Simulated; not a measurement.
Graphite, treated with rVV10 (PAW).

Settings: plane-wave cutoff 820 eV, 18×18×6 k mesh (along the axes of the cell as run), Fermi–Dirac smearing 0.1 eV, finite displacements, scalar-relativistic PAW data made under PBE.

Computed at the level's own relaxed cell.

Harmonic phonon frequencies (cm⁻¹; i marks an imaginary mode):

```tsv
q point	frequencies
Γ	0 0 0 40 40 138 863 868 1542 1542 1546 1546
M	470 480 627 630 630 631 1328 1329 1331 1332 1372 1373
A	28 28 28 28 98 98 865 865 1544 1544 1544 1544
```

No imaginary mode appears at these points.
